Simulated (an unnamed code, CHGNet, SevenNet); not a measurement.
HgI (I4/mmm, No. 139): properties by level of theory

| level (code) | lattice constant a (Å) | lattice parameter c (Å) |
|---|---|---|
| CHGNet 0.3.0 | 5.351 | 12.303 |
| SevenNet-l3i5 | 5.251 | 11.839 |
| PBEsol (unnamed code) | 4.839 | 11.660 |

The unnamed code's density-functional and Hartree–Fock values are scalar-relativistic unless marked +SOC, with PAW data made under PBE.

Computed values are for the static lattice.

The unnamed code is an electronic-structure program.
